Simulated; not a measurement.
Consider the isomerisation: `C#CC(C)(C)C` → `CC1CC=CC1`.

Calculated with an electronic-structure code (gas phase, PBE0-D4/def2-TZVP geometries, no zero-point term in ΔE). CCSD(T)/CBS adds triple-zeta CCSD(T) − MP2 to the extrapolated MP2 energy (def2 sets, frozen cores). Functionals use def2-TZVPP. B3LYP here is the variant with VWN-RPA as its local correlation; programs differ in this.

```
   level  ΔE (kcal/mol)
 BLYP-D4          -24.2
B3LYP-D4          -26.4
 ωB97X-V          -29.9
 r2SCANh          -29.8
```

(1) What does CCSD(T)/CBS give? (An estimate is asked.)

Largest T1 diagnostic among the species: 0.010.

Results:

(1) The calculation gave: -26.1 kcal/mol. The listed levels differ from it by 1.9, -0.3, -3.8, -3.7 kcal/mol.

From BLYP to BHLYP (50 % exact exchange), in def2-TZVPP and without D4, ΔE moves by −4.5 kcal/mol. At CCSD(T), def2-SVP lies −1.4 kcal/mol from the extrapolated value and def2-TZVPP −0.0 kcal/mol. Leaving LDA and LC-ωPBE aside and taking each functional with its dispersion term where it has one, the values, not all of them listed here, spread over 8.3 kcal/mol, from HSE06-D4 to BLYP-D4. LDA lies −5.5 kcal/mol from PBE without D4.

CCSD(T)/CBS has its own doubt, a few kJ/mol and more with outer-core shells, so smaller differences from it don't rank the levels.

Wall-clock times of runs on species here (16 atoms): BLYP-D4/def2-TZVPP single point (2 runs), 1.6 to 2.2 s each; PBE0-D4/def2-TZVP vibrational analysis (2 runs), 90 s to 2.8 min each. They ran on one NVIDIA H100 GPU, with 2 threads of AMD EPYC 7R13. The hosts and some GPUs were shared with other jobs. The program was a development build.
